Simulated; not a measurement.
An input meant for the cluster Al₂B²⁺ (charge 2, doublet; atoms displaced at random, 0.03 Å in each coordinate; with a point charge).

```yaml
crystal:
  periodic: [true, true, true]
  atoms:
    - {symbol: B, position_ang: [-0.032646, 0.434733, -0.973761]}
    - {symbol: Al, position_ang: [-0.456277, 0.819086, 1.017397]}
    - {symbol: Al, position_ang: [0.524292, -1.241843, 0.022200]}
basis:
  gaussian: {orbitals: cc-pVDZ, final_grid: {core_spheres: 5, valence_spheres: 4, degree: 11}, point_charges: [{charge: 0.50, position_ang: [3.575, -0.604, 0.012]}]}
total_charge: 2
magnetization: {spin_polarized: true, initial_magnetization: 1}
hamiltonian: {xc: {name: RPBE}, dispersion: d3bj}
output: {forces: true}
```

```sh
$ dft run in.yaml --threads 4 --pin off --events-out ev --progress --plain --max-ram 3916MiB
```

Output, abridged:

```
Error: YAML parse error: error: line 2 column 3: crystal: missing field `lattice` (a structure is typed as `lattice` and `atoms`, a molecule's as `atoms` in Å alone, or read from a run's directory, `checkpoint`)
 --> <input>:2:3
  |
1 | crystal:
2 |   periodic: [true, true, true]
  |   ^ crystal: missing field `lattice` (a structure is typed as `lattice` and `atoms`, a molecule's as `atoms` in Å alone, or read from a run's directory, `checkpoint`)
3 |   atoms:
4 |     - {symbol: B, position_ang: [-0.032646, 0.434733, -0.973761]}
  |
```

Task: Something in this input is off. What?

Result: The species is marked periodic without a cell. The input was rejected before any iteration.

Time and hardware: the calculation behind this (3 atoms in its input) lasted 0.05 s of wall time on 4 threads of Arm Neoverse V2. The host was shared with other jobs. The program was a development build.
